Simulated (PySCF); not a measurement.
methoxymethyl formate, C3H6O3, SMILES COCOC=O, point group C1.

Force field and properties: B3LYP/pcSseg-1 (PySCF, grid level 2). Vibrational terms come from second-order perturbation theory with semi-diagonal cubic constants, by steps of ±0.6 along the normal coordinates of each isotopologue. The parent has the commonest isotopes.

Equilibrium geometry (Å):

```tsv
atom	x	y	z
C1	1.7536	0.6469	0.0043
O2	0.8403	-0.1903	-0.6992
C3	-0.0359	-0.8891	0.1038
O4	-0.9972	-0.0091	0.7465
C5	-2.1684	0.2047	0.1074
O6	-2.5268	-0.3081	-0.9145
H7	2.4293	1.0665	-0.7435
H8	1.2329	1.4609	0.5232
H9	2.3364	0.0665	0.7352
H10	-0.5675	-1.5978	-0.5313
H11	0.4675	-1.3803	0.9461
H12	-2.7594	0.9265	0.6954
```

Q: Give the equilibrium and ground-state rotational constants (MHz) of parent; ¹⁸O at 2.

A: 
```
 species      Ae      Be      Ce      A0      B0      C0  Δ0 (u Å²)  harmonic ZPE (cm⁻¹)
  parent  9078.2  2065.3    1967  9046.6  2040.9    1948    -44.060                20836
¹⁸O at 2  8934.6  2037.4  1935.2  8904.9  2013.6  1916.7    -44.064                20792
```

Δ0 = Ic − Ia − Ib from the ground-state constants.

Q: How is the parent's vibrational correction B0 − Be made up?

A: 
```json
{"axis": "a", "harmonic": "36.1", "Coriolis": "-39.7", "cubic": "-28", "total (MHz)": "-31.6"}
{"axis": "b", "harmonic": "3.06", "Coriolis": "-2.67", "cubic": "-24.8", "total (MHz)": "-24.4"}
{"axis": "c", "harmonic": "2.98", "Coriolis": "-1.66", "cubic": "-20.3", "total (MHz)": "-19"}
```

Q: And its quartic centrifugal distortion constants from the harmonic force field?

A: Asymmetric top, A reduction, Ir representation: ΔJ = 3.2 kHz, ΔJK = -52 kHz, ΔK = 265 kHz, δJ = -0.133 kHz, δK = -15.7 kHz.

A mode lies under 250 cm⁻¹, where this perturbation treatment is rough. Internal rotors are held in one well.

The PySCF run behind this (12 atoms in its input) took 31 min of wall time on one thread of Intel Xeon 6975P-C, with a peak memory of 0.72 GiB. The host was shared with other jobs.
